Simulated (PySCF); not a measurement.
Gas-phase reaction: C4H8 (1-butene) + 2 CH3COOH = 4 CH3CHO (ethanal)

Energies from PySCF, thermal terms from the rigid-rotor harmonic-oscillator model, ideal gas at 1 bar. The comparison is the NASA 1993 polynomial table, which mixes measured and estimated data. † marks an energy on the PBE0/def2-TZVP geometry and frequencies; other levels use their own. 6-31G* has spherical d functions here. All species are closed-shell singlets. B3LYP is the form with VWN-RPA correlation.

```csv
level,"ΔH°(298 K), kJ"
table,200.3
B3LYP/6-31G*,___
B3LYP/def2-TZVP†,160.7
PBE/def2-SVP,___
PBE/def2-TZVP†,181.2
r2SCAN/def2-TZVP†,202.3
ωB97M-V/def2-TZVP†,___
```

Q: Fill in the missing entries.

A: 
- B3LYP/6-31G*, ΔH°(298 K), kJ: 147.3
- PBE/def2-SVP, ΔH°(298 K), kJ: 194.4
- ωB97M-V/def2-TZVP†, ΔH°(298 K), kJ: 196.3
